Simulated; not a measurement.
The structure below was handed to an optimiser as a first guess. [H2Si]+ (intended: bonds Si1–H2, Si1–H3), every atom displaced at random, sigma 0.40 A.

```xyz
3

Si     0.2164     0.3836    -0.6794
H     -1.3670     0.4560     0.2284
H      1.1507    -0.8396     0.4511
```
Charge +1, spin multiplicity 2.

Q: What does the optimisation end at, by PBE-D3(BJ)/def2-TZVP, unrestricted?

A: After 6 energy evaluations the energy has fallen by 30.5 kcal/mol and the intended bonds are there. Against the start: Newly counted as bonds: Si1–H2 (1.83 → 1.50 Å), Si1–H3 (1.91 → 1.50 Å). The end point (C2v): minimum.

Final geometry:
```xyz
3

Si     0.1523     0.2308    -0.4228
H     -1.2314     0.4737     0.1169
H      1.0792    -0.7045     0.3059
```

At the end point <S²> = 0.75. Bonds are judged by distance (1.2 times the sum of covalent radii, 1.32 for bridging hydrogen, 1.5 where pieces are held stiffly; atoms across a flat four-ring of two O, N, S or halogen bridges, and doubly bridged s-block atoms, are not joined).

The first relaxation and Hessian took roughly 11 core-seconds.
